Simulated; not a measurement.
Surface energy of the (101) face (lowest termination tried) of rutile SnO2 at several levels of theory

No measured value is used here.

| level (code) | value (J/m²) |
|---|---|
| PBE | 1.38 |
| PBEsol | 1.57 |
| r²SCAN | ___ |

**Question.** Complete the blanks.

**Answer.** 
- r²SCAN, value (J/m²): 1.74

Computed faces are unreconstructed. Each level is taken at its own relaxed cell. The program's density-functional and Hartree–Fock values are scalar-relativistic unless marked +SOC, with PAW data made under PBE.
